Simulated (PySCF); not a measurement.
**doublet BH4O: levels of theory compared**

We compute a comparison of 6 runs (U-r2SCAN/STO-6G, UMP2/STO-6G, NEVPT2(3,3)/STO-6G, UCISD/STO-6G, ROCCSD(T)/STO-6G, UCCSD(T)/STO-6G) of doublet BH4O. Input form: a Python script.

The results are computed with PySCF 2.14.0.

7 further runs of the same task are left out: 7 set aside as unsound or not needed.

### 1 The molecule

BH4O has 6 atoms, charge 0, and is taken as a doublet. As SMILES of the parent species, `[BH3-]O`. The coordinates come from a GFN2-xTB relaxation. That shape belongs to the parent species and isn't relaxed for this state.

Bond lengths: B1–O2 1.506 Å, B1–H3 1.247 Å, B1–H4 1.218 Å, B1–H5 1.247 Å, O2–H6 0.957 Å. Angles: B1–O2–H6 105.4°, O2–B1–H3 110.8°, O2–B1–H4 108.0°, O2–B1–H5 110.8°, H3–B1–H4 109.7°, H3–B1–H5 107.7°, H4–B1–H5 109.8°.

### 2 The energy at U-r2SCAN/STO-6G (run 1)

input.py

```python
from pyscf import gto, dft

molecule = gto.M(
    atom=[
    ('B', (-0.074670, -0.173680, -0.316420)),
    ('O', (-0.013550, 1.016190, 0.603980)),
    ('H', (1.062740, -0.650510, -0.499740)),
    ('H', (-0.542300, 0.195170, -1.379270)),
    ('H', (-0.789000, -1.072510, 0.169030)),
    ('H', (0.356770, 0.685330, 1.422430)),
],
    verbose=4,
    max_memory=1860,
    charge=0,
    basis='sto-6g',
    spin=1,
)

ks = dft.UKS(molecule)
ks.xc = 'r2scan'
ks.grids.level = 5
ks.conv_tol = 1e-10
ks.kernel()
if not ks.converged:
    ks = ks.newton().run(ks.mo_coeff, ks.mo_occ)

e_tot = ks.e_tot
print('Final energy', e_tot)
```

Command:

```bash
$ OMP_NUM_THREADS=1 python input.py
```

The log of the run:

```text
PySCF version 2.14.0

[... 103 lines left out ...]
converged SCF energy = -101.980737301619  <S^2> = 0.75424952  2S+1 = 2.004245
Final energy -101.98073730161899
```

Run time: 6.9 s. Hardware: 1 thread of Arm Neoverse V1, shared host; peak memory 0.2 GiB.

### 3 A single-point energy at UMP2/STO-6G (run 2)

input.xyz

```xyz
6

B     -0.074670    -0.173680    -0.316420
O     -0.013550     1.016190     0.603980
H      1.062740    -0.650510    -0.499740
H     -0.542300     0.195170    -1.379270
H     -0.789000    -1.072510     0.169030
H      0.356770     0.685330     1.422430
```

run.py

```python
from pyscf import gto, mp

system = gto.M(
    atom='input.xyz',
    basis='sto-6g',
    spin=1,
    verbose=4,
    max_memory=1860,
)

mf = system.UHF()
mf.conv_tol = 1e-10
mf.kernel()
if not mf.converged:
    mf = mf.newton().run(mf.mo_coeff, mf.mo_occ)

pt = mp.MP2(mf, frozen=2).run()
e_tot = pt.e_tot
print('E(%s) = %.9f' % ('MP2', e_tot))
```

Command:

```bash
$ OMP_NUM_THREADS=1 python run.py
```

The log of the run:

```text
PySCF version 2.14.0

[... 106 lines left out ...]
converged SCF energy = -101.438829773951  <S^2> = 0.75856923  2S+1 = 2.008551
[... 1 line left out ...]
******** <class 'pyscf.mp.ump2.UMP2'> ********
nocc = (np.int64(7), np.int64(6)), nmo = (12, 12)
frozen orbitals 2
E(UMP2) = -101.510894028883  E_corr = -0.0720642549326036
E(SCS-UMP2) = -101.519539058283  E_corr = -0.0807092843322558
E_corr(same-spin) = -0.0066551787540791
E_corr(oppo-spin) = -0.0654090761785245
E(MP2) = -101.510894029
```

It took 0.95 s on 1 thread of Arm Neoverse V1, shared host; peak memory 0.12 GiB.

Run 3 isn't shown in full; the table further down has it.

### 4 A single-point energy at UCISD/STO-6G (run 4)

calc.py

```python
from pyscf import gto, scf, ci

mol = gto.M(
    atom='''
B       -0.074670      -0.173680      -0.316420
O       -0.013550       1.016190       0.603980
H        1.062740      -0.650510      -0.499740
H       -0.542300       0.195170      -1.379270
H       -0.789000      -1.072510       0.169030
H        0.356770       0.685330       1.422430
''',
    charge=0,
    basis='sto-6g',
    max_memory=1860,
    verbose=3,
    spin=1,
)

mf = scf.UHF(mol)
mf.conv_tol = 1e-10
mf.kernel()
if not mf.converged:
    mf = mf.newton().run(mf.mo_coeff, mf.mo_occ)

cisd = ci.CISD(mf, frozen=2)
cisd.kernel()
e_final = cisd.e_tot
print('E(%s) = %.9f' % ('CISD', e_final))
```

Command:

```bash
$ OMP_NUM_THREADS=1 python calc.py
```

The log of the run:

```text
converged SCF energy = -101.438829773951  <S^2> = 0.75856923  2S+1 = 2.008551
E(UCISD) = -101.53904108113  E_corr = -0.1002113071791069
E(CISD) = -101.539041081
```

Wall time 0.86 s (1 thread of Arm Neoverse V1, shared host); peak memory 0.1 GiB.

Run 5 isn't shown in full; the table further down has it.

### 5 The energy at UCCSD(T)/STO-6G (run 6)

run.py

```python
from pyscf import gto, cc

mol = gto.Mole()
mol.atom = '''
B       -0.074670      -0.173680      -0.316420
O       -0.013550       1.016190       0.603980
H        1.062740      -0.650510      -0.499740
H       -0.542300       0.195170      -1.379270
H       -0.789000      -1.072510       0.169030
H        0.356770       0.685330       1.422430
'''
mol.spin = 1
mol.verbose = 3
mol.max_memory = 1860
mol.basis = 'sto-6g'
mol.build()

hf = mol.UHF()
hf.conv_tol = 1e-10
hf.kernel()
if not hf.converged:
    hf = hf.newton().run(hf.mo_coeff, hf.mo_occ)

mycc = cc.CCSD(hf, frozen=2)
mycc.kernel()
e_t = mycc.ccsd_t()
energy = mycc.e_tot + e_t
print('E = %.10f Eh' % energy)
```

Command:

```bash
$ OMP_NUM_THREADS=1 python run.py
```

The log of the run:

```text
converged SCF energy = -101.438829773951  <S^2> = 0.75856923  2S+1 = 2.008551
E(UCCSD) = -101.5448565139455  E_corr = -0.1060267399945876
UCCSD(T) correction = -0.00117918118792547
E = -101.5460356951 Eh
```

It took 1 s on 1 thread of Arm Neoverse V1, shared host; peak memory 0.12 GiB.

### 6 All runs side by side

```tsv
run	level	integration grid	frozen core orbitals	energy (Eh)	dipole moment (D) of the reference	HOMO energy (eV)	LUMO energy (eV)	wall time
1	U-r2SCAN/STO-6G	5	–	-101.980737	2.89	-5.43	-3.97	6.9 s
2	UMP2/STO-6G	–	2	-101.510894	4.25	-9.92	3.64	0.95 s
3	NEVPT2(3,3)/STO-6G	–	–	-101.516962	4.27	–	–	1.3 s
4	UCISD/STO-6G	–	2	-101.539041	4.25	-9.92	3.64	0.86 s
5	ROCCSD(T)/STO-6G	–	2	-101.546029	4.27	–	–	1 s
6	UCCSD(T)/STO-6G	–	2	-101.546036	4.25	-9.92	3.64	1 s
```

### 7 Summary of results

```
                                                         quantity          value
                                              run 6: total energy  -101.54604 Eh
                      run 6: dipole moment (Hartree–Fock density)         4.25 D
run 6: HOMO energy (Hartree–Fock orbitals) (highest over α and β)       -9.92 eV
 run 6: LUMO energy (Hartree–Fock orbitals) (lowest over α and β)        3.64 eV
               run 6: correlation energy (2 core orbitals frozen)     -107.2 mEh
                                            run 6: (T) correction      -1.18 mEh
                         run 6: ⟨S²⟩ of the reference determinant          0.759
                                             run 6: T1 diagnostic          0.032
```

**Reading.** In runs 1, 2, 3, 4, 5, 6 the basis is minimal, so the values are rough. All runs together took 12 s, the longest 6.9 s.
